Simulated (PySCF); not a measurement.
Gas-phase reaction: 2 SiH₂Cl + 3 H₂O₂ = 2 H₃SiOH + 2 HO₂ + 2 Cl

Method: PySCF energies (xtb for GFN2) plus ideal-gas RRHO corrections (1 bar). S°(298 K) at PBE0/def2-TZVP differs from the NASA 1993 table for H₂O₂ (-8 J/mol/K); whether the harmonic model or the table's entry is off was not settled. † marks an energy on the PBE0/def2-TZVP geometry and frequencies; other levels use their own. CCSD(T) freezes the core. 6-31G* has spherical d functions here. Open shells (unrestricted): SiH₂Cl (multiplicity 2), HO₂ (multiplicity 2), Cl (multiplicity 2, electronic degeneracy 6); the rest are closed-shell singlets. GFN2 has no spin-polarisation term. Spin-orbit splitting is ignored; it lowers the true energy and changes the entropy of Cl. B3LYP is the form with VWN-RPA correlation. No R ln 2 is added for the mirror-image form of H₂O₂. SiH₂Cl, H₃SiOH: computed as isolated molecules; such fragments, hydroxides, amides, oligomers or adducts are transient or little studied in the gas. CCSD(T) isn't extrapolated to the basis-set limit; its ΔH°(298 K) is -4.7 kJ in def2-SVP and 24.9 kJ in def2-TZVPP. The harmonic model lacks anharmonicity and excited electronic states, which grow with temperature; levels with a mode under 35 cm⁻¹ are left out. Internal rotation in H₂O₂, H₃SiOH is treated as a harmonic vibration of one conformer, which makes the entropy rough. Warning, point group unlike the PBE0 one: H₂O₂ (GFN2-xTB).

| level | ΔE electronic, kJ | ΔH°(298 K), kJ | ΔS°(298 K), J/K | ΔG°(600 K), kJ |
|---|---|---|---|---|
| B3LYP/6-31G* | 13 | -3 | 99 | -63 |
| CCSD(T)/def2-TZVPP† | 44 | 25 | 105 | -39 |
| GFN2-xTB | 208 | 191 | 90 | 137 |
| HF/def2-TZVP† | -206 | -225 | 105 | -288 |
| M06-2X/def2-TZVP† | 68 | 49 | 105 | -15 |
| PBE/def2-TZVP† | 106 | 87 | 105 | 23 |
| r2SCAN/def2-TZVP† | 64 | 45 | 105 | -19 |
| LDA/def2-TZVP† | 192 | 173 | 105 | 109 |
| ωB97X-V/def2-TZVP† | 33 | 14 | 105 | -50 |
ΔH° is lowest at HF/def2-TZVP† and highest at GFN2-xTB. No reference value is set beside these.
